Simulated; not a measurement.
Molecule: ethenylboronic acid, C$_{2}$H$_{5}$BO$_{2}$ (charge 0, singlet). SMILES: C=CB(O)O
Coordinates optimised at B3LYP-D3(BJ)/def2-TZVP:
```
C
C 1 1.3320
H 2 1.0840 1 122.68
H 1 1.0868 2 117.79 3 0.00
H 2 1.0871 3 114.96 1 180.00
B 1 1.5615 4 117.18 2 -180.00
O 6 1.3651 1 117.81 4 0.00
H 7 0.9641 6 112.53 1 180.00
O 6 1.3720 7 117.76 8 0.00
H 9 0.9609 6 114.41 7 180.00
```
Charge 0, spin multiplicity 1.


Wanted: enthalpy of formation at 298 K (from the atomisation energy, B3LYP-D3(BJ)/def2-TZVP harmonic zero-point and thermal terms from the program, and the atoms' enthalpies of formation in the G2/97 table, which holds older values for B and Si; no spin-orbit terms, and no core term in the frozen-core levels), in kcal/mol. Cores are frozen in the correlated levels unless marked. Open shells are spin-unrestricted. No spin-orbit coupling. Non-relativistic. The coupled-cluster limit lacks core correlation, which all-electron functionals hold. CBS marks a two-point X^-3 extrapolation of the correlation energy; Hartree-Fock from the larger set.

```tsv
level	program	enthalpy of formation at 298 K (kcal/mol)
HF/aug-cc-pVTZ	unnamed code	131.1
B97M-V/def2-TZVPD	unnamed code	-141.4
B3LYP/def2-TZVPD	unnamed code	-134.1
PBE0/def2-TZVPD	unnamed code	-139.8
```

**Question.** Estimate the value at CCSD(T)/CBS(aug-cc-pVTZ,aug-cc-pVQZ) as computed with an electronic-structure code.

**Answer.** -141.0 kcal/mol
